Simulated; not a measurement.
Ideal-gas functions of `C1=NCO1` at 298.15 K and 1 bar, from a frequency run at PBE0-D4/def2-TZVP.

Molar mass 57.05 g/mol, point group Cs (symmetry number 1), electronic degeneracy 1, moments of inertia 30.829, 34.141, 61.655 u Å². Harmonic wavenumbers (cm⁻¹, unscaled): 481, 883, 955, 1001, 1013, 1074, 1112, 1136, 1251, 1348, 1487, 1664, 3096, 3169, 3212.

Use S(trans) = R[1.5 ln M + 2.5 ln T − 1.1517]; rotational temperatures θ = 24.2544 K / I; S(rot) = R[ln(√π/σ · √(T³/θAθBθC)) + 1.5]; for each mode x = 1.438777 ν̃/T, S = R[x/(eˣ − 1) − ln(1 − e⁻ˣ)] and H = RT x/(eˣ − 1); 1 cm⁻¹ = 0.0119627 kJ/mol; R = 8.31446 J/(mol·K).

Question: By hand: the entropy, in J/(mol·K).

Answer: Translation 159.3. Rotation: θ = 0.7867, 0.7104, 0.3934 K, giving 94.6. Vibration, mode by mode: 2.96, 0.63, 0.47, 0.39, 0.37, 0.29, 0.25, 0.23, 0.14, 0.09, 0.05, 0.02, 0.00, 0.00, 0.00, in all 5.9. Electronic 0.0. Sum 259.8 J/(mol·K).

Question: By hand: H − E and G − E in kJ/mol, counted from the electronic energy.

Answer: Zero-point energy ½ × 22882 × 0.0119627 = 136.9; thermal vibration 1.4; translation, rotation and pV give 4 RT = 9.9. H − E = 148.2 kJ/mol, and G − E = 148.2 − 298.15 × 259.8/1000 = 70.7 kJ/mol.

Vibration gives 2 % of the entropy.

Wall times of runs on this molecule (7 atoms): PBE0-D4/def2-TZVP relaxation, 15 s; PBE0-D4/def2-TZVP vibrational analysis, 62 s. They ran on 2 threads of Arm Neoverse V1. The hosts were shared, and the program was a development build.
